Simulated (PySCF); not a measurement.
Isomers of C4H3ClS. The calculation used PBE0-D3(BJ)/def2-SVP geometry optimisation, gas phase (PySCF 2.14.0). One conformer each; no zero-point energy, no entropy. No frequencies were run at this level. Point groups hold within 0.08 Å.

Problem. Order them by energy at this level, lowest first, and give relative energies in kcal/mol.
A. 3-chlorothiophene, `Clc1ccsc1`
B. `Clc1cccs1` (2-chlorothiophene)

Solution. A (0.0), B (2.0).

Neighbours under 2.5 kcal/mol apart (Clc1ccsc1 and Clc1cccs1) can change places with a better method, another conformer or zero-point energy.

```json
{"SMILES": "Clc1ccsc1", "E (Eh)": "-1011.76225", "E rel (kcal/mol)": "0.0", "dipole (D)": "1.20", "point group": "Cs", "A, B, C (MHz)": "7144, 1505, 1243"}
{"SMILES": "Clc1cccs1", "E (Eh)": "-1011.75901", "E rel (kcal/mol)": "2.0", "dipole (D)": "1.44", "point group": "Cs", "A, B, C (MHz)": "5382, 1872, 1389"}
```

Problem. How do the relative energies change in single points at PBE0/pcSseg-1 (no added dispersion term) on the same geometries?

Solution. 
| SMILES | PBE0-D3(BJ)/def2-SVP (kcal/mol) | PBE0/pcSseg-1 (kcal/mol) | shift |
| --- | --- | --- | --- |
| Clc1ccsc1 | 0.0 | 0.0 | 0.0 |
| Clc1cccs1 | 2.0 | 2.2 | +0.2 |

Each column counts from its own lowest isomer. The order is unchanged; the largest shift is 0.2 kcal/mol.

Problem. As an exercise, what shares would exp(−E/RT) give at 298.15 K from these electronic energies alone (no entropy, no degeneracies)?

Solution. RT = 0.592 kcal/mol: Clc1ccsc1 96.9 %, Clc1cccs1 3.1 %.

Wall time of the runs with 9 atoms in the input: PBE0/pcSseg-1 NMR shielding (2 runs), 12 to 14 s each; PBE0-D3(BJ)/def2-SVP geometry optimisation (2 runs), 22 to 25 s each. They ran on one thread of Intel Xeon at 2.3 GHz (where recorded). The times give a sense of scale, and aren't a controlled comparison. Some hosts were shared with other jobs.
